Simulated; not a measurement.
We consider hcp Os, described by LDA (PAW).

Settings: plane-wave cutoff 520 eV, 30×30×16 k mesh (along the axes of the cell as run), Fermi–Dirac smearing of 0.072 eV (set automatically), no spin polarisation, scalar-relativistic PAW data made under PBE.

Computed at the level's own relaxed cell.

Hill averages of the elastic tensor: K = 448.4 GPa, G = 290.1 GPa. Volume 13.699 Å³/atom, mean atomic mass 190.230 u.

Work out the density, the sound velocities of a polycrystal and the elastic Debye temperature, and Pugh's ratio at this level.

ρ = 1.66054 × 190.230/13.699 = 23.059 g/cm³. v_l = √[(K + 4G/3)/ρ] = 6.018 km/s and v_t = √(G/ρ) = 3.547 km/s. The mean follows from 3/v_m³ = 1/v_l³ + 2/v_t³: v_m = 3.931 km/s. Θ_D = (ħ/k_B) v_m (6π²/V)^(1/3) = 76.38 K Å s/km × 3.931 × 1.6290 Å⁻¹ = 489 K, counting all atoms of the cell. K/G = 1.55, to be set beside Pugh's rough bound of 1.75 between brittle and ductile metals.

The program is a code for electronic structure.
